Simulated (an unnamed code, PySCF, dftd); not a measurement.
System: SiO, charge 0, singlet. SiO (SMILES [O+]#[Si-]).
B3LYP-D3(BJ)/def2-TZVP minimum from the unnamed code:
```
Si
O 1 1.5131
```

Property: enthalpy of formation at 298 K (by atomisation, with ideal-gas terms from PySCF's Hessian at B3LYP-D3(BJ)/def2-TZVP and the atoms' measured values of the G2/97 table; no spin-orbit terms), in kcal/mol. Open shells are spin-unrestricted; no spin-orbit coupling. Correlated methods leave the cores frozen. Rows without X2C or -DK are non-relativistic. CBS(X,Y): correlation extrapolated as X^-3, Hartree-Fock from the larger set (Q,5: extrapolated as (X+1)exp(-9√X)). A bracket is a step between two methods taken in the basis named. The functionals are non-relativistic, so their misses hold any scalar relativity. Double hybrids freeze cores in their MP2 part. '+ core + X2C': CCSD(T) terms for core correlation (cc-pwCVTZ, 1s frozen past Ne) and scalar relativity (cc-pVTZ-DK). The T1 diagnostic of OSi ([O+]#[Si-], singlet) reaches 0.030 in the sets run.

Compared with CCSD(T)/CBS(cc-pV(Q+d)Z,cc-pV(5+d)Z) + [CCSDT(Q) - CCSD(T)]/cc-pV(Q+d)Z + [CCSDTQ - CCSDT(Q)]/cc-pV(D+d)Z + core + X2C (unnamed code): -24.8 kcal/mol.

Costs are rough ratios of core time, to one figure, on one kind of shared machine, summed over the single points of the molecules; atoms, geometries and frequencies are left out. The first row took roughly 0.7 core seconds; short runs hold start-up time.

| level | program | cost relative to the first row |
|---|---|---|
| B3LYP/def2-TZVPD | unnamed code | 1 |
| B2GP-PLYP-D3(BJ)/def2-TZVPD | unnamed code + dftd3 | 1 |
| wB97M-V/def2-TZVPD | unnamed code | 2 |
| CCSDT(Q)/cc-pV(T+d)Z | unnamed code | 30 |
| CCSDTQ/cc-pV(D+d)Z | unnamed code | 100 |
| CCSDT(Q)/cc-pV(Q+d)Z | unnamed code | 400 |

Question: Among the rows that cost no more than CCSDT(Q)/cc-pV(T+d)Z, which comes nearest?

Answer: wB97M-V/def2-TZVPD.
```csv
level,difference (kcal/mol)
B3LYP/def2-TZVPD,5.1
B2GP-PLYP-D3(BJ)/def2-TZVPD,3.4
wB97M-V/def2-TZVPD,0.0
CCSDT(Q)/cc-pV(T+d)Z,9.0
CCSDTQ/cc-pV(D+d)Z,25.4
CCSDT(Q)/cc-pV(Q+d)Z,4.1
```
